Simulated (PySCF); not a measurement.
Isomers of C3H6O. Isolated molecules, 0 K electronic values unless said otherwise. One relaxed conformer stands for each flexible species; it need not be the lowest. Strings in code marks are SMILES.

All values below come from PySCF with PBE-D3(BJ)/def2-TZVP // B3LYP-D3(BJ)/def2-TZVP. All candidates: neutral, multiplicity 1. Delta-SCF ions had no search for a lower state. Excitations are Tamm–Dancoff values on a coarser integration grid. The basis has no diffuse functions, so Rydberg states are missing or too high.

```
Item                                      Value
--------------------------------------  -------
HOMO–LUMO gap                           4.07 eV
vertical ionisation energy (Delta-SCF)  9.44 eV
S1 excitation (TDA)                     4.33 eV
```

Which member has these values?
(A) `C/C=C/O` (C–C–O–H torsion 180°)
(B) `CC(C)=O`
(C) `C=COC` (C–C–O–C torsion 0°)
(D) `OC1CC1` (H–O–C–C torsion 37°)

B, `CC(C)=O`. The others give `C=COC` (C–C–O–C torsion 0°): 5.37 eV, 8.93 eV, 6.35 eV; `C/C=C/O` (C–C–O–H torsion 180°): 5.13 eV, 8.50 eV, 5.25 eV; `OC1CC1` (H–O–C–C torsion 37°): 5.94 eV, 9.27 eV, 6.03 eV
